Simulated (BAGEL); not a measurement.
**One shape, several levels: doublet [C2H6P2]+**

We compute a comparison of 4 runs (UHF/3-21G, ROHF/6-31G*, UHF/6-31G*, ROHF/cc-pVDZ) of doublet [C2H6P2]+. 

The calculation is run with BAGEL 1.2.2.

## 1. The system as given

[C2H6P2]+ has 10 atoms, charge +1, and is taken as a doublet. As SMILES of the parent species, `PP1CC1`. The shape is that of a GFN2-xTB optimisation. This is one conformer, not always the lowest. That shape belongs to the parent species and isn't relaxed for this state.

Bond lengths: P1–P2 2.171 Å, P2–C3 1.849 Å, P2–C4 1.849 Å, C3–C4 1.495 Å, P1–H5 1.394 Å, P1–H6 1.394 Å, C3–H7 1.082 Å, C3–H8 1.082 Å, C4–H9 1.082 Å, C4–H10 1.082 Å. Some angles: P1–P2–C3 97.9°, P1–P2–C4 97.8°, C3–P2–C4 47.7°, P2–C3–C4 66.2°, P2–C4–C3 66.2°, P2–P1–H5 93.6°, P2–P1–H6 93.9°, P2–C3–H7 117.7°, P2–C3–H8 115.8°, C4–C3–H7 118.1°.

## 2. A single-point energy at UHF/3-21G (density fitting with qzvpp-jkfit) (run 1)

input.json reads:

```json
{ "bagel": [

{
  "title": "molecule",
  "basis": "3-21g",
  "df_basis": "qzvpp-jkfit",
  "angstrom": true,
  "geometry": [
    { "atom": "P", "xyz": [   -1.696670,    0.752910,   -0.478060 ] },
    { "atom": "P", "xyz": [    0.459320,    0.639280,   -0.703610 ] },
    { "atom": "C", "xyz": [    0.688340,   -1.090920,   -0.093500 ] },
    { "atom": "C", "xyz": [    0.850390,   -0.049760,    0.966980 ] },
    { "atom": "H", "xyz": [   -1.927680,    0.767510,   -1.852560 ] },
    { "atom": "H", "xyz": [   -1.712650,    2.145140,   -0.413180 ] },
    { "atom": "H", "xyz": [   -0.184770,   -1.729370,   -0.052920 ] },
    { "atom": "H", "xyz": [    1.582360,   -1.595710,   -0.435020 ] },
    { "atom": "H", "xyz": [    1.852480,    0.138010,    1.329210 ] },
    { "atom": "H", "xyz": [    0.088870,    0.022910,    1.732670 ] }
  ]
},
{ "title": "uhf", "charge": 1, "nopen": 1 },
{ "title": "print", "file": "orbitals.molden", "orbitals": true }

]}
```

Command:

```
$ BAGEL_NUM_THREADS=1 BAGEL input.json > input.out
```

What it wrote:

```text
* using 1 threads per process

  ===============================================================
  ===============================================================

  *** Geometry ***

  { "atom" : "P", "xyz" : [     -3.206242,      1.422794,     -0.903402 ] },
  { "atom" : "P", "xyz" : [      0.867989,      1.208064,     -1.329630 ] },
  { "atom" : "C", "xyz" : [      1.300774,     -2.061540,     -0.176689 ] },
  { "atom" : "C", "xyz" : [      1.607004,     -0.094033,      1.827327 ] },
  { "atom" : "H", "xyz" : [     -3.642787,      1.450384,     -3.500831 ] },
  { "atom" : "H", "xyz" : [     -3.236439,      4.053727,     -0.780797 ] },
  { "atom" : "H", "xyz" : [     -0.349165,     -3.268036,     -0.100004 ] },
  { "atom" : "H", "xyz" : [      2.990227,     -3.015455,     -0.822069 ] },
  { "atom" : "H", "xyz" : [      3.500680,      0.260801,      2.511843 ] },
  { "atom" : "H", "xyz" : [      0.167940,      0.043294,      3.274272 ] },

  Number of auxiliary basis functions:      514

  Since a DF basis is specified, we compute 2- and 3-index integrals:
    o Being stored without compression. Storage requirement is 0.013 GB

  Number of basis functions:       56
  Number of electrons      :       48

    * METHOD: MOLECULE                             0.20

  *** Open-shell HF ***

  === Nuclear Repulsion ===
   213.1350411035

      * DIIS with orbital gradients will be used.

  === UHF iteration (3-21g) ===
      0       -756.34308717          0.02549304           0.10
      1       -756.41435835          0.00940918           0.10
      2       -756.42342457          0.00530179           0.10
      3       -756.42621377          0.00110877           0.10
      4       -756.42708577          0.00053475           0.10
      5       -756.42741100          0.00031370           0.10
      6       -756.42756768          0.00011204           0.10
      7       -756.42759084          0.00005311           0.10
      8       -756.42760103          0.00004292           0.10
      9       -756.42760462          0.00003665           0.10
     10       -756.42761183          0.00001872           0.10
     11       -756.42761215          0.00000527           0.10
     12       -756.42761227          0.00000299           0.10
     13       -756.42761251          0.00000204           0.10
     14       -756.42761260          0.00000136           0.10
     15       -756.42761263          0.00000093           0.10
     16       -756.42761264          0.00000063           0.10
     17       -756.42761265          0.00000030           0.10
     18       -756.42761265          0.00000017           0.10
     19       -756.42761265          0.00000015           0.10
     20       -756.42761265          0.00000013           0.10
     21       -756.42761265          0.00000009           0.10
     22       -756.42761265          0.00000003           0.10
     23       -756.42761265          0.00000002           0.10
     24       -756.42761265          0.00000001           0.10
    * SCF iteration converged.

    * S^2 (UHF) is 0.7963

    * Permanent dipole moment:
           (    0.128573,    -0.162287,     0.131955) a.u.

    * METHOD: UHF                                  2.65

    * METHOD: PRINT                                0.01

  ===============================================================
```

Wall time 3 s (1 thread of Arm Neoverse V2, shared host); peak memory 0.092 GiB.

## 3. The energy at ROHF/6-31G(d) (density fitting with qzvpp-jkfit, spherical functions) (run 2)

calc.json reads:

```json
{ "bagel": [

{
  "title": "molecule",
  "basis": "6-31gs.json",
  "df_basis": "qzvpp-jkfit",
  "angstrom": true,
  "geometry": [
    { "atom": "P", "xyz": [   -1.696670,    0.752910,   -0.478060 ] },
    { "atom": "P", "xyz": [    0.459320,    0.639280,   -0.703610 ] },
    { "atom": "C", "xyz": [    0.688340,   -1.090920,   -0.093500 ] },
    { "atom": "C", "xyz": [    0.850390,   -0.049760,    0.966980 ] },
    { "atom": "H", "xyz": [   -1.927680,    0.767510,   -1.852560 ] },
    { "atom": "H", "xyz": [   -1.712650,    2.145140,   -0.413180 ] },
    { "atom": "H", "xyz": [   -0.184770,   -1.729370,   -0.052920 ] },
    { "atom": "H", "xyz": [    1.582360,   -1.595710,   -0.435020 ] },
    { "atom": "H", "xyz": [    1.852480,    0.138010,    1.329210 ] },
    { "atom": "H", "xyz": [    0.088870,    0.022910,    1.732670 ] }
  ]
},
{
  "title": "rohf",
  "charge": 1,
  "nopen": 1
},
{
  "title": "print",
  "file": "orbitals.molden",
  "orbitals": true
}

]}
```

The basis set 6-31G* is read from a file made from the Basis Set Exchange's data (not shown).

Command:

```
$ BAGEL_NUM_THREADS=1 BAGEL calc.json > calc.out
```

What it wrote:

```text
* using 1 threads per process

  ===============================================================
  ===============================================================

  *** Geometry ***

  { "atom" : "P", "xyz" : [     -3.206242,      1.422794,     -0.903402 ] },
  { "atom" : "P", "xyz" : [      0.867989,      1.208064,     -1.329630 ] },
  { "atom" : "C", "xyz" : [      1.300774,     -2.061540,     -0.176689 ] },
  { "atom" : "C", "xyz" : [      1.607004,     -0.094033,      1.827327 ] },
  { "atom" : "H", "xyz" : [     -3.642787,      1.450384,     -3.500831 ] },
  { "atom" : "H", "xyz" : [     -3.236439,      4.053727,     -0.780797 ] },
  { "atom" : "H", "xyz" : [     -0.349165,     -3.268036,     -0.100004 ] },
  { "atom" : "H", "xyz" : [      2.990227,     -3.015455,     -0.822069 ] },
  { "atom" : "H", "xyz" : [      3.500680,      0.260801,      2.511843 ] },
  { "atom" : "H", "xyz" : [      0.167940,      0.043294,      3.274272 ] },

  Number of auxiliary basis functions:      514

  Since a DF basis is specified, we compute 2- and 3-index integrals:
    o Being stored without compression. Storage requirement is 0.024 GB

  Number of basis functions:       76
  Number of electrons      :       48

    * METHOD: MOLECULE                             0.26

  *** Open-shell HF ***

  === Nuclear Repulsion ===
   213.1350411035

      * DIIS with orbital gradients will be used.

  === ROHF iteration (6-31gs.json) ===
      0       -760.22272065          0.02465023           0.15
      1       -760.30659447          0.01172615           0.15
      2       -760.31996278          0.00678449           0.15
      3       -760.32587808          0.00116820           0.14
      4       -760.32658896          0.00054870           0.14
      5       -760.32691929          0.00045655           0.15
      6       -760.32737729          0.00039204           0.15
      7       -760.32780257          0.00031625           0.15
      8       -760.32812226          0.00024266           0.14
      9       -760.32826888          0.00011246           0.15
     10       -760.32856631          0.00005621           0.14
     11       -760.32855645          0.00002113           0.14
     12       -760.32859655          0.00001048           0.14
     13       -760.32859853          0.00000525           0.14
     14       -760.32859578          0.00000173           0.15
     15       -760.32859737          0.00000086           0.14
     16       -760.32859752          0.00000034           0.14
     17       -760.32859781          0.00000016           0.15
     18       -760.32859790          0.00000010           0.14
     19       -760.32859788          0.00000008           0.14
     20       -760.32859790          0.00000005           0.14
     21       -760.32859789          0.00000003           0.15
     22       -760.32859790          0.00000001           0.15
     23       -760.32859790          0.00000001           0.14
    * SCF iteration converged.

    * S^2 (ROHF) is 0.7500

    * Permanent dipole moment:
           (   -0.169140,    -0.099560,     0.118946) a.u.

    * METHOD: ROHF                                 3.65

    * METHOD: PRINT                                0.01

  ===============================================================
```

Run time: 4.2 s. Hardware: 1 thread of Arm Neoverse V2, shared host; peak memory 0.12 GiB.

Run 3 isn't shown in full; the table further down has it.

## 4. A single-point energy at ROHF/cc-pVDZ (density fitting with qzvpp-jkfit) (run 4)

job.json reads:

```json
{ "bagel": [

{
  "title": "molecule",
  "basis": "cc-pvdz.json",
  "df_basis": "qzvpp-jkfit",
  "angstrom": true,
  "geometry": [
    { "atom": "P", "xyz": [   -1.696670,    0.752910,   -0.478060 ] },
    { "atom": "P", "xyz": [    0.459320,    0.639280,   -0.703610 ] },
    { "atom": "C", "xyz": [    0.688340,   -1.090920,   -0.093500 ] },
    { "atom": "C", "xyz": [    0.850390,   -0.049760,    0.966980 ] },
    { "atom": "H", "xyz": [   -1.927680,    0.767510,   -1.852560 ] },
    { "atom": "H", "xyz": [   -1.712650,    2.145140,   -0.413180 ] },
    { "atom": "H", "xyz": [   -0.184770,   -1.729370,   -0.052920 ] },
    { "atom": "H", "xyz": [    1.582360,   -1.595710,   -0.435020 ] },
    { "atom": "H", "xyz": [    1.852480,    0.138010,    1.329210 ] },
    { "atom": "H", "xyz": [    0.088870,    0.022910,    1.732670 ] }
  ]
},
{
  "title": "rohf",
  "charge": 1,
  "nopen": 1
},
{
  "title": "print",
  "file": "orbitals.molden",
  "orbitals": true
}

]}
```

The basis set cc-pVDZ is read from a file made from the Basis Set Exchange's data (not shown).

Command:

```
$ BAGEL_NUM_THREADS=1 BAGEL job.json > job.out
```

What it wrote:

```text
* using 1 threads per process

  ===============================================================
  ===============================================================

  *** Geometry ***

  { "atom" : "P", "xyz" : [     -3.206242,      1.422794,     -0.903402 ] },
  { "atom" : "P", "xyz" : [      0.867989,      1.208064,     -1.329630 ] },
  { "atom" : "C", "xyz" : [      1.300774,     -2.061540,     -0.176689 ] },
  { "atom" : "C", "xyz" : [      1.607004,     -0.094033,      1.827327 ] },
  { "atom" : "H", "xyz" : [     -3.642787,      1.450384,     -3.500831 ] },
  { "atom" : "H", "xyz" : [     -3.236439,      4.053727,     -0.780797 ] },
  { "atom" : "H", "xyz" : [     -0.349165,     -3.268036,     -0.100004 ] },
  { "atom" : "H", "xyz" : [      2.990227,     -3.015455,     -0.822069 ] },
  { "atom" : "H", "xyz" : [      3.500680,      0.260801,      2.511843 ] },
  { "atom" : "H", "xyz" : [      0.167940,      0.043294,      3.274272 ] },

  Number of auxiliary basis functions:      514

  Since a DF basis is specified, we compute 2- and 3-index integrals:
    o Being stored without compression. Storage requirement is 0.036 GB

  Number of basis functions:       94
  Number of electrons      :       48

    * METHOD: MOLECULE                             0.27

  *** Open-shell HF ***

  === Nuclear Repulsion ===
   213.1350411035

      * DIIS with orbital gradients will be used.

  === ROHF iteration (cc-pvdz.json) ===
      0       -760.15856246          0.02956538           0.19
      1       -760.31173806          0.01910581           0.19
      2       -760.34944071          0.01150829           0.19
      3       -760.37156867          0.00139754           0.19
      4       -760.37237543          0.00061020           0.19
      5       -760.37270096          0.00040342           0.19
      6       -760.37304774          0.00037279           0.19
      7       -760.37339833          0.00033364           0.19
      8       -760.37381591          0.00027130           0.20
      9       -760.37408261          0.00014936           0.20
     10       -760.37459380          0.00012763           0.19
     11       -760.37439729          0.00005141           0.19
     12       -760.37463819          0.00002009           0.18
     13       -760.37460155          0.00001267           0.19
     14       -760.37459245          0.00000264           0.19
     15       -760.37460325          0.00000170           0.19
     16       -760.37460450          0.00000109           0.20
     17       -760.37460466          0.00000063           0.19
     18       -760.37460408          0.00000033           0.19
     19       -760.37460438          0.00000020           0.19
     20       -760.37460439          0.00000012           0.19
     21       -760.37460436          0.00000007           0.19
     22       -760.37460430          0.00000005           0.19
     23       -760.37460430          0.00000003           0.19
     24       -760.37460429          0.00000001           0.19
     25       -760.37460429          0.00000001           0.19
    * SCF iteration converged.

    * S^2 (ROHF) is 0.7500

    * Permanent dipole moment:
           (   -0.139644,    -0.097159,     0.112073) a.u.

    * METHOD: ROHF                                 5.15

    * METHOD: PRINT                                0.02

  ===============================================================
```

Run time: 5.7 s. Hardware: 1 thread of Arm Neoverse V2, shared host; peak memory 0.14 GiB.

## 5. All runs side by side

```csv
run,level,energy (Eh),⟨S²⟩,wall time
1,UHF/3-21G (density fitting with qzvpp-jkfit),-756.427613,0.796,3 s
2,"ROHF/6-31G* (density fitting with qzvpp-jkfit, spherical functions)",-760.328598,0.750,4.2 s
3,"UHF/6-31G* (density fitting with qzvpp-jkfit, spherical functions)",-760.336862,0.809,4.2 s
4,ROHF/cc-pVDZ (density fitting with qzvpp-jkfit),-760.374604,0.750,5.7 s
```

## 6. What came out

```
           quantity          value
run 4: total energy  -760.37460 Eh
        run 4: ⟨S²⟩          0.750
```

In words: Over the runs the total energy spans 107.403 eV. All runs together took 17 s, the longest 5.7 s.
